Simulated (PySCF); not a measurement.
# SiHF2 (SMILES F[SiH]F): UM06-2X/STO-6G

Aim: the vertical ionisation energy of SiHF2 at UM06-2X/STO-6G, from 2 runs. The job is set up through a Python script.

The calculation is run with PySCF 2.14.0.

15 further runs of the same task are left out: 5 that didn't finish, 10 set aside as unsound or not needed.

## (1) The structure to begin with

The species is SiHF2 (4 atoms), meant as a doublet with charge 0. SMILES: `F[SiH]F`. Geometry: relaxed at GFN2-xTB.

Bond lengths: F1–Si2 1.606 Å, Si2–F3 1.606 Å, Si2–H4 1.439 Å. Angles: F1–Si2–F3 100.4°, F1–Si2–H4 108.7°, F3–Si2–H4 108.6°.

## (2) The energy at UM06-2X/STO-6G

The input, job.py:

```python
from pyscf import gto, dft

mol = gto.Mole()
mol.atom = '''
F      2.318599     1.233953    -0.775317
Si    -0.053026    -0.647968    -0.568978
F     -2.332300     1.353497    -0.477685
H      0.066726    -1.939483     1.821979
'''
mol.spin = 1
mol.basis = 'sto-6g'
mol.charge = 0
mol.verbose = 3
mol.max_memory = 1860
mol.unit = 'bohr'
mol.build()

ks = dft.UKS(mol, xc='m06-2x')
ks.conv_tol = 1e-10
ks.grids.level = 5
ks.kernel()
if not ks.converged:
    ks = ks.newton().run(ks.mo_coeff, ks.mo_occ)

e_tot = ks.e_tot
print('E(%s) = %.9f' % ('M06-2X', e_tot))
```

On the command line:

```
$ OMP_NUM_THREADS=1 python job.py
```

Output:

```text
converged SCF energy = -487.56451303297  <S^2> = 0.75229297  2S+1 = 2.0022917
E(M06-2X) = -487.564513033
```

Run time: 6.9 s. Hardware: 1 thread of Arm Neoverse V2, shared host; peak memory 0.22 GiB.

## (3) The singlet cation, same level

The input, job.py:

```python
from pyscf import gto, dft

mol = gto.Mole()
mol.atom = '''
F      2.318599     1.233953    -0.775317
Si    -0.053026    -0.647968    -0.568978
F     -2.332300     1.353497    -0.477685
H      0.066726    -1.939483     1.821979
'''
mol.max_memory = 1860
mol.spin = 0
mol.basis = 'sto-6g'
mol.verbose = 3
mol.charge = 1
mol.unit = 'bohr'
mol.build()

calc0 = dft.RKS(mol, xc='m06-2x')
calc0.grids.level = 5
calc0.conv_tol = 1e-10
calc0.kernel()
if not calc0.converged:
    calc0 = calc0.newton().run(calc0.mo_coeff, calc0.mo_occ)

etot = calc0.e_tot
print('E(%s) = %.9f' % ('M06-2X', etot))
```

On the command line:

```
$ OMP_NUM_THREADS=1 python job.py
```

Output:

```text
converged SCF energy = -487.325661759144
E(M06-2X) = -487.325661759
```

Run time: 4.5 s. Hardware: 1 thread of Arm Neoverse V2, shared host; peak memory 0.21 GiB.

## (4) Outcome

Level: UM06-2X/STO-6G.

```
                                          quantity          value
                       doublet SiHF2: total energy  -487.56451 Eh
                      doublet SiHF2: dipole moment         1.26 D
 doublet SiHF2: HOMO energy (highest over α and β)       -4.13 eV
  doublet SiHF2: LUMO energy (lowest over α and β)        1.96 eV
                               doublet SiHF2: ⟨S²⟩          0.752
                      singlet cation: total energy  -487.32566 Eh
                       singlet cation: HOMO energy      -17.22 eV
                       singlet cation: LUMO energy       -8.89 eV
                     singlet cation: HOMO–LUMO gap        8.34 eV
vertical ionisation energy (to the singlet cation)       6.499 eV
```

The vertical ionisation energy comes to 6.50 eV (150 kcal/mol). Only the singlet of the ionised species was computed; a triplet could lie lower. In a minimal basis such a difference can be off by several eV, whatever the method.
